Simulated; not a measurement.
The gradient vanishes at this geometry of [CHO]+.

```xyz
3

C     -0.0048    -0.0003     0.0004
O      1.1011     0.0631    -0.0919
H     -1.0963    -0.0629     0.0915
```
Charge +1, spin multiplicity 1.

Task: Is this stationary point a minimum or a saddle point for frozen-core CCSD(T)/def2-TZVP, restricted? Give the evidence from the Hessian.

Result: Minimum. Modes (cm⁻¹): 846, 846, 2199, 3212.
